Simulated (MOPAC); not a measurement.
# C5H8 (cyclopentene) at MNDOD

What is the vertical ionisation energy of C5H8 (cyclopentene) at MNDOD? 

The calculation is run with MOPAC 23.2.5.

## 1. The structure to begin with

C5H8 has 13 atoms, charge 0, and is taken as a singlet. SMILES: `C1=CCCC1`. Geometry: optimised at MNDOD. This is one conformer, not always the lowest.

Bond lengths: C1–C2 1.350 Å, C2–C3 1.512 Å, C3–C4 1.552 Å, C1–C5 1.512 Å, C4–C5 1.552 Å, C1–H6 1.084 Å, C2–H7 1.084 Å, C3–H8 1.111 Å, C3–H9 1.111 Å, C4–H10 1.110 Å, C4–H11 1.110 Å, C5–H12 1.111 Å, C5–H13 1.111 Å. Some angles: C1–C2–C3 112.1°, C2–C1–C5 112.1°, C2–C3–C4 104.7°, C3–C4–C5 106.4°, C1–C5–C4 104.7°, C1–C2–H7 126.9°, C3–C2–H7 121.0°, C2–C1–H6 126.9°, C5–C1–H6 121.0°, C2–C3–H8 111.2°.

## 2. The harmonic vibrations at MNDOD

mol.mop reads:

```
FORCE THERMO MNDOD AUX(PRECISION=6) THREADS=1
C5H8 frequencies

C -0.732690 1 1.133849 1 0.272595 1
C -0.668699 1 0.148179 1 1.192218 1
C 0.170693 1 -1.016972 1 0.718890 1
C 0.650693 1 -0.606874 1 -0.699139 1
C 0.052786 1 0.798724 1 -0.975167 1
H -1.265842 1 2.073438 1 0.360660 1
H -1.140098 1 0.136088 1 2.168166 1
H -0.421842 1 -1.956081 1 0.693952 1
H 1.026465 1 -1.200567 1 1.402697 1
H 1.758719 1 -0.585949 1 -0.753812 1
H 0.313375 1 -1.339608 1 -1.461022 1
H -0.600542 1 0.795609 1 -1.873389 1
H 0.847784 1 1.550909 1 -1.164485 1
```

Run with:

```sh
$ mopac mol.mop
```

mol.out:

```text
MOPAC v23.2.5
MNDOD CALCULATION RESULTS

 *  MNDOD      - The MNDOD Hamiltonian to be used
 *  FORCE      - FORCE CALCULATION SPECIFIED
 *  THREADS=1  - MULTI-THREADING NOT USED
 *  AUX        - OUTPUT AUXILIARY INFORMATION
 *  THERMO     - THERMODYNAMIC QUANTITIES TO BE CALCULATED
FORCE THERMO MNDOD AUX(PRECISION=6) THREADS=1
 C5H8 frequencies

   ATOM   CHEMICAL          X               Y               Z
  NUMBER   SYMBOL      (ANGSTROMS)     (ANGSTROMS)     (ANGSTROMS)

     1       C         -0.73269000  *   1.13384900  *   0.27259500  *
     2       C         -0.66869900  *   0.14817900  *   1.19221800  *
     3       C          0.17069300  *  -1.01697200  *   0.71889000  *
[... 9 lines of this table left out ...]
    13       H          0.84778400  *   1.55090900  *  -1.16448500  *

          CARTESIAN COORDINATES

    NO.       ATOM           X           Y           Z

     1         C         -0.7327      1.1338      0.2726
     2         C         -0.6687      0.1482      1.1922
     3         C          0.1707     -1.0170      0.7189
[... 9 lines of this table left out ...]
    13         H          0.8478      1.5509     -1.1645

           Empirical Formula: C5 H8  =    13 atoms

      MOLECULAR POINT GROUP   :   C2v

      RHF CALCULATION, NO. OF DOUBLY OCCUPIED LEVELS = 14

          HEAT OF FORMATION =      -0.327399 KCALS/MOLE

          CARTESIAN COORDINATE DERIVATIVES

   NUMBER  ATOM         X            Y            Z

     1       C     -0.001269     0.000395    -0.002249
     2       C      0.000346     0.001127     0.003432
     3       C     -0.000528     0.001284     0.001594
[... 9 lines of this table left out ...]
    13       H     -0.003451    -0.003292    -0.000899

 DIPOLE           X         Y         Z       TOTAL
 POINT-CHG.     0.000     0.006     0.000     0.006
 HYBRID        -0.000    -0.060     0.000     0.060
 SUM            0.000    -0.054     0.000     0.054

          GRADIENT NORM =   0.01470

          MOLECULAR WEIGHT =   68.12

          ROTATIONAL CONSTANTS IN CM(-1)

          A =    0.24057053   B =    0.23846681   C =    0.12849591

           PRINCIPAL MOMENTS OF INERTIA IN UNITS OF 10**(-40)*GRAM-CM**2

          A =      116.3650   B =      117.3916   C =      217.8590

          ORIENTATION OF MOLECULE IN FORCE CALCULATION

    NO.       ATOM         X         Y         Z

     1          C      -0.6748   -1.0614    0.0000
     2          C       0.6748   -1.0614    0.0000
     3          C       1.2430    0.3398    0.0000
[... 9 lines of this table left out ...]
    13          H      -1.8837    0.5143    0.8904

    FIRST DERIVATIVES WILL BE USED IN THE CALCULATION OF SECOND DERIVATIVES

          ESTIMATED TIME TO COMPLETE CALCULATION =        0.00 SECONDS

    FOR POINT-GROUP C2v  THERE ARE   4 UNIQUE SYMMETRY FUNCTIONS.

 STEP:   1 TIME =     0.00 SECS, INTEGRAL =      0.00 TIME LEFT: 172800.00
 STEP:   2 TIME =     0.01 SECS, INTEGRAL =      0.01 TIME LEFT: 172799.99
 STEP:   3 TIME =     0.01 SECS, INTEGRAL =      0.02 TIME LEFT: 172799.98
 STEP:   4                       INTEGRAL =      0.02 TIME LEFT: 172799.98
 STEP:   5                       INTEGRAL =      0.02 TIME LEFT: 172799.98
 STEP:   6                       INTEGRAL =      0.02 TIME LEFT: 172799.98
 STEP:   7 TIME =     0.00 SECS, INTEGRAL =      0.02 TIME LEFT: 172799.98
 STEP:   8 TIME =     0.01 SECS, INTEGRAL =      0.02 TIME LEFT: 172799.98
 STEP:   9 TIME =     0.01 SECS, INTEGRAL =      0.03 TIME LEFT: 172799.97
 STEP:  10 TIME =     0.00 SECS, INTEGRAL =      0.03 TIME LEFT: 172799.97
 STEP:  11 TIME =     0.01 SECS, INTEGRAL =      0.04 TIME LEFT: 172799.96
 STEP:  12 TIME =     0.01 SECS, INTEGRAL =      0.05 TIME LEFT: 172799.95
 STEP:  13                       INTEGRAL =      0.05 TIME LEFT: 172799.95
 STEP:  14                       INTEGRAL =      0.05 TIME LEFT: 172799.95
 STEP:  15                       INTEGRAL =      0.05 TIME LEFT: 172799.95
 STEP:  16 TIME =     0.00 SECS, INTEGRAL =      0.05 TIME LEFT: 172799.95
 STEP:  17 TIME =     0.01 SECS, INTEGRAL =      0.05 TIME LEFT: 172799.95
 STEP:  18 TIME =     0.01 SECS, INTEGRAL =      0.06 TIME LEFT: 172799.94
 STEP:  19                       INTEGRAL =      0.06 TIME LEFT: 172799.94
 STEP:  20                       INTEGRAL =      0.06 TIME LEFT: 172799.94
 STEP:  21                       INTEGRAL =      0.06 TIME LEFT: 172799.94
 STEP:  22 TIME =     0.00 SECS, INTEGRAL =      0.06 TIME LEFT: 172799.94
 STEP:  23 TIME =     0.01 SECS, INTEGRAL =      0.07 TIME LEFT: 172799.93
 STEP:  24 TIME =     0.01 SECS, INTEGRAL =      0.08 TIME LEFT: 172799.92
 STEP:  25                       INTEGRAL =      0.08 TIME LEFT: 172799.92
 STEP:  26                       INTEGRAL =      0.08 TIME LEFT: 172799.92
 STEP:  27                       INTEGRAL =      0.08 TIME LEFT: 172799.92
 STEP:  28 TIME =     0.00 SECS, INTEGRAL =      0.08 TIME LEFT: 172799.92
 STEP:  29 TIME =     0.01 SECS, INTEGRAL =      0.09 TIME LEFT: 172799.91
 STEP:  30 TIME =     0.01 SECS, INTEGRAL =      0.09 TIME LEFT: 172799.91
 STEP:  31                       INTEGRAL =      0.09 TIME LEFT: 172799.91
 STEP:  32                       INTEGRAL =      0.09 TIME LEFT: 172799.91
 STEP:  33                       INTEGRAL =      0.09 TIME LEFT: 172799.91
 STEP:  34                       INTEGRAL =      0.09 TIME LEFT: 172799.91
 STEP:  35                       INTEGRAL =      0.09 TIME LEFT: 172799.91
 STEP:  36                       INTEGRAL =      0.09 TIME LEFT: 172799.91
 STEP:  37                       INTEGRAL =      0.09 TIME LEFT: 172799.91
 STEP:  38                       INTEGRAL =      0.09 TIME LEFT: 172799.91
 STEP:  39                       INTEGRAL =      0.09 TIME LEFT: 172799.91
[... 28 lines left out ...]
          HEAT OF FORMATION =      -0.327399 KCALS/MOLE
[... 91 lines left out ...]
           MASS-WEIGHTED COORDINATE ANALYSIS (NORMAL COORDINATES)
[... 91 lines left out ...]
 TRANSITION DIPOLE   0.0148         C  4 -- C  5         +16.7% (381.3%)      0.0%
[... 7 lines left out ...]
 TRANSITION DIPOLE   0.0000         C  1 -- C  5         +13.4% (100.8%)      0.0%
[... 7 lines left out ...]
 TRANSITION DIPOLE   0.0377         C  4 -- C  5         +15.0% (113.2%)      0.7%
[... 7 lines left out ...]
 TRANSITION DIPOLE   0.0192         C  1 -- C  5         +16.7% (111.4%)      1.0%
[... 7 lines left out ...]
 TRANSITION DIPOLE   0.0917         C  4 -- H 10         +12.8% ( 55.0%)      3.9%
[... 7 lines left out ...]
 TRANSITION DIPOLE   0.3633         C  4 -- H 11         +19.7% ( 61.9%)      8.9%
[... 7 lines left out ...]
 TRANSITION DIPOLE   0.0000         C  3 -- H  8         +14.5% ( 57.9%)     12.0%
[... 7 lines left out ...]
 TRANSITION DIPOLE   0.0000         C  2 -- H  7         +19.3% ( 50.7%)      0.0%
[... 7 lines left out ...]
 TRANSITION DIPOLE   0.0897         C  2 -- C  3         +11.4% ( 51.7%)     81.6%
[... 7 lines left out ...]
 TRANSITION DIPOLE   0.1436         C  4 -- C  5         +21.4% ( 77.5%)     71.8%
[... 7 lines left out ...]
 TRANSITION DIPOLE   0.3081         C  3 -- H  9         +11.3% ( 45.9%)     14.4%
[... 7 lines left out ...]
 TRANSITION DIPOLE   0.0000         C  3 -- H  9         +18.1% ( 43.8%)      0.1%
[... 7 lines left out ...]
 TRANSITION DIPOLE   0.0000         C  4 -- H 10         +27.7% ( 60.6%)      0.0%
[... 7 lines left out ...]
 TRANSITION DIPOLE   0.1155         C  2 -- C  3         +17.4% ( 66.0%)     98.9%
[... 7 lines left out ...]
 TRANSITION DIPOLE   0.0069         C  4 -- C  5         +14.1% ( 48.1%)      0.0%
[... 9 lines left out ...]
 TRANSITION DIPOLE   0.0084         C  2 -- H  7         +35.1% ( 64.4%)      1.3%
[... 7 lines left out ...]
 TRANSITION DIPOLE   0.0762         C  3 -- C  4         +14.7% ( 45.3%)     91.5%
[... 7 lines left out ...]
 TRANSITION DIPOLE   0.2631         C  4 -- C  5         +15.0% ( 58.4%)     96.5%
[... 7 lines left out ...]
 TRANSITION DIPOLE   0.0598         C  1 -- H  6         +19.2% ( 50.2%)      0.9%
[... 7 lines left out ...]
 TRANSITION DIPOLE   0.3051         C  3 -- H  9         +13.1% ( 48.2%)      0.0%
[... 7 lines left out ...]
 TRANSITION DIPOLE   0.0896         C  2 -- C  3         +10.5% ( 38.1%)     94.1%
[... 7 lines left out ...]
 TRANSITION DIPOLE   0.0052         C  5 -- H 13         +13.9% ( 38.7%)      3.5%
[... 5 lines left out ...]
 VIBRATION         23    7B2          ATOM PAIR      ENERGY CONTRIBUTION    RADIAL
 FREQUENCY          1466.41         C  5 -- H 13         +12.0% ( 41.0%)      5.3%
 TRANSITION DIPOLE   0.2657         C  3 -- H  9         +12.0% ( 41.0%)      5.3%
 TRAVEL (Ang.)       0.3368         C  3 -- H  8         +12.0% ( 41.0%)      5.3%
 REDUCED MASS        0.4054         C  5 -- H 12         +12.0% ( 41.0%)      5.3%
 EFFECTIVE MASS      4.4170
 FORCE CONSTANT      0.5136

 VIBRATION         24    7A1          ATOM PAIR      ENERGY CONTRIBUTION    RADIAL
 FREQUENCY          1474.30         C  4 -- H 11         +25.7% ( 50.9%)      4.0%
 TRANSITION DIPOLE   0.0932         C  4 -- H 10         +25.7% ( 50.9%)      4.0%
 TRAVEL (Ang.)       0.3806         C  4 -- C  5          +9.1% ( 30.3%)     76.7%
 REDUCED MASS        0.3158         C  3 -- C  4          +9.1% ( 30.3%)     76.7%
 EFFECTIVE MASS      2.5320
 FORCE CONSTANT      0.4044

 VIBRATION         25    8A1          ATOM PAIR      ENERGY CONTRIBUTION    RADIAL
 FREQUENCY          1771.31         C  1 -- C  2         +45.1% ( 99.6%)    100.0%
 TRANSITION DIPOLE   0.0312         C  1 -- C  5         +14.2% ( 55.9%)     26.2%
 TRAVEL (Ang.)       0.0839         C  2 -- C  3         +14.2% ( 55.9%)     26.2%
 REDUCED MASS        5.4027         C  1 -- H  6         +12.8% ( 53.1%)     11.5%
 EFFECTIVE MASS     11.8612         C  2 -- H  7         +12.8% ( 53.1%)     11.5%
 FORCE CONSTANT      9.9864

 VIBRATION         26    6B1          ATOM PAIR      ENERGY CONTRIBUTION    RADIAL
 FREQUENCY          3234.60         C  4 -- H 10         +17.7% ( 43.6%)     97.2%
 TRANSITION DIPOLE   0.1568         C  4 -- H 11         +17.7% ( 43.6%)     97.2%
 TRAVEL (Ang.)       0.3510         C  3 -- H  9         +15.6% ( 40.9%)     97.3%
 REDUCED MASS        0.1692         C  3 -- H  8         +15.6% ( 40.9%)     97.3%
 EFFECTIVE MASS      1.4875         C  5 -- H 12         +15.6% ( 40.9%)     97.3%
 FORCE CONSTANT      1.0431         C  5 -- H 13         +15.6% ( 40.9%)     97.3%

 VIBRATION         27    6A2          ATOM PAIR      ENERGY CONTRIBUTION    RADIAL
 FREQUENCY          3243.15         C  5 -- H 13         +24.5% ( 51.1%)     97.3%
 TRANSITION DIPOLE   0.0000         C  3 -- H  9         +24.5% ( 51.1%)     97.3%
 TRAVEL (Ang.)       0.2859         C  5 -- H 12         +24.5% ( 51.1%)     97.3%
 REDUCED MASS        0.2545         C  3 -- H  8         +24.5% ( 51.1%)     97.3%
 EFFECTIVE MASS      1.4909
 FORCE CONSTANT      1.5767

 VIBRATION         28    7B1          ATOM PAIR      ENERGY CONTRIBUTION    RADIAL
 FREQUENCY          3261.08         C  4 -- H 11         +31.4% ( 57.6%)     97.2%
 TRANSITION DIPOLE   0.4540         C  4 -- H 10         +31.4% ( 57.6%)     97.2%
 TRAVEL (Ang.)       0.2916         C  5 -- H 13          +8.8% ( 30.5%)     97.3%
 REDUCED MASS        0.2433         C  5 -- H 12          +8.8% ( 30.5%)     97.3%
 EFFECTIVE MASS      1.5056
 FORCE CONSTANT      1.5241

 VIBRATION         29    8B2          ATOM PAIR      ENERGY CONTRIBUTION    RADIAL
 FREQUENCY          3306.81         C  3 -- H  9         +24.7% ( 49.2%)     96.9%
 TRANSITION DIPOLE   0.3124         C  5 -- H 13         +24.7% ( 49.2%)     96.9%
 TRAVEL (Ang.)       0.2904         C  3 -- H  8         +24.7% ( 49.2%)     96.9%
 REDUCED MASS        0.2418         C  5 -- H 12         +24.7% ( 49.2%)     96.9%
 EFFECTIVE MASS      1.2594
 FORCE CONSTANT      1.5575

 VIBRATION         30    9A1          ATOM PAIR      ENERGY CONTRIBUTION    RADIAL
 FREQUENCY          3307.47         C  5 -- H 12         +24.3% ( 48.8%)     96.8%
 TRANSITION DIPOLE   0.0524         C  5 -- H 13         +24.3% ( 48.8%)     96.8%
 TRAVEL (Ang.)       0.2945         C  3 -- H  9         +24.3% ( 48.8%)     96.8%
 REDUCED MASS        0.2350         C  3 -- H  8         +24.3% ( 48.8%)     96.8%
 EFFECTIVE MASS      1.2730
 FORCE CONSTANT      1.5148

 VIBRATION         31   10A1          ATOM PAIR      ENERGY CONTRIBUTION    RADIAL
 FREQUENCY          3313.69         C  4 -- H 11         +48.7% ( 69.0%)     96.9%
 TRANSITION DIPOLE   0.2102         C  4 -- H 10         +48.7% ( 69.0%)     96.9%
 TRAVEL (Ang.)       0.2081         C  4 -- C  5          +0.6% (  7.5%)     41.8%
 REDUCED MASS        0.4701         C  3 -- C  4          +0.6% (  7.5%)     41.8%
 EFFECTIVE MASS      1.2657
 FORCE CONSTANT      3.0408

 VIBRATION         32    9B2          ATOM PAIR      ENERGY CONTRIBUTION    RADIAL
 FREQUENCY          3443.98         C  1 -- H  6         +49.0% ( 70.8%)    100.0%
 TRANSITION DIPOLE   0.2265         C  2 -- H  7         +49.0% ( 70.8%)    100.0%
 TRAVEL (Ang.)       0.2052         C  1 -- C  2          +0.8% (  9.3%)      0.0%
 REDUCED MASS        0.4652         C  1 -- C  5          +0.5% (  7.5%)     22.9%
 EFFECTIVE MASS      1.4072
 FORCE CONSTANT      3.2506

 VIBRATION         33   11A1          ATOM PAIR      ENERGY CONTRIBUTION    RADIAL
 FREQUENCY          3456.46         C  2 -- H  7         +48.6% ( 70.6%)    100.0%
 TRANSITION DIPOLE   0.0168         C  1 -- H  6         +48.6% ( 70.6%)    100.0%
 TRAVEL (Ang.)       0.2049         C  1 -- C  2          +1.6% ( 12.7%)    100.0%
 REDUCED MASS        0.4648         C  2 -- C  3          +0.6% (  8.0%)     24.4%
 EFFECTIVE MASS      1.5080
 FORCE CONSTANT      3.2713

      SYMMETRY NUMBER FOR POINT-GROUP C2v =  2

          SYSTEM IS A GROUND STATE

 C5H8 frequencies

          MOLECULE IS NOT LINEAR

          THERE ARE 33 GENUINE VIBRATIONS IN THIS SYSTEM
          THIS THERMODYNAMICS CALCULATION IS LIMITED TO
          MOLECULES WHICH HAVE NO INTERNAL ROTATIONS

                    CALCULATED THERMODYNAMIC PROPERTIES
                                          *
   TEMP. (K)   PARTITION FUNCTION   H.O.F.    ENTHALPY  HEAT CAPACITY ENTROPY
                                   KCAL/MOL   CAL/MOLE    CAL/K/MOL  CAL/K/MOL

 298.00  VIB.     0.2743D+01                  1057.1106    10.1282     5.5524
         ROT.     0.3077D+05                   888.3052     2.9809    23.5180
         INT.     0.8440D+05                  1945.4159    13.1091    29.0704
[... 127 lines of this table left out ...]
         TOT.                        1.874    5627.4682    25.1156    73.9444

   *: NOTE: HEATS OF FORMATION ARE RELATIVE TO THE
            ELEMENTS IN THEIR STANDARD STATE AT 298K
              (=  Standard Enthalpy of Formation).

            Hvib:  Zero-point energy is not included.
                   frequencies of less than zero cm-1 are not included.
            Hrot = (3/2)RT
            Htra = (3/2)RT + pV = (5/2)RT

            Heat capacity is Cp, not Cv

           FORCE CONSTANT IN CARTESIAN COORDINATES (Millidynes/A)

    ATOM   CHEMICAL       X               Y               Z
   NUMBER   SYMBOL  FORCE CONSTANT  FORCE CONSTANT  FORCE CONSTANT

      1       C       14.529651       10.470430        2.596197
      2       C       14.529662       10.470419        2.596197
      3       C        9.741294        8.522752        8.940977
[... 9 lines of this table left out ...]
     13       H        2.508756        0.926820        4.085735

 *                    *
 * JOB ENDED NORMALLY *
 *                    *

 TOTAL JOB TIME:             0.11 SECONDS

 == MOPAC DONE ==
```

Run time: 0.14 s. Hardware: 1 thread of Arm Neoverse N1, shared host.

(Continued in part 2 of 2.)
